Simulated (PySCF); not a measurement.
## Relatives of gamma-butyrolactone: proton affinities (298 K, kJ/mol) at the best site tried

Level of theory: ωB97X-D3(BJ)/def2-TZVP single points in PySCF, grid level 2; every species was optimised with PBE0-D3(BJ)/def2-SVP. ωB97X-D3(BJ) is ωB97X-V with D3(BJ) in place of VV10. Enthalpies at 298.15 K use unscaled PBE0-D3(BJ)/def2-SVP harmonic frequencies.

Starting point: gamma-butyrolactone, `O=C1CCCO1` (C4H6O2), 851 (`[OH+]=C1CCCO1`).

```jsonl
{"molecule": "oxetane, C1COC1 (C3H6O)", "value": "825", "change": "-26", "site or products": "C1C[OH+]C1"}
{"molecule": "tetrahydrofuran, C1CCOC1 (C4H8O)", "value": "837", "change": "-14", "site or products": "C1CC[OH+]C1"}
```

Gas phase, one low conformer a species, no spin-orbit coupling; the best conformer of a species may have been missed, which can turn small differences round.

**Question.** How does the value change on going from the starting point to ethylene carbonate, `O=C1OCCO1` (C3H4O3)?

**Answer.** It falls by 25 to 826 (`[OH+]=C1OCCO1`).

Cost: 4 timed runs behind this (inputs of 10 to 13 atoms) took 3.8 to 13 min of wall time each, on one thread of Arm Neoverse V1 or Arm Neoverse V2. The hosts were shared with other jobs.
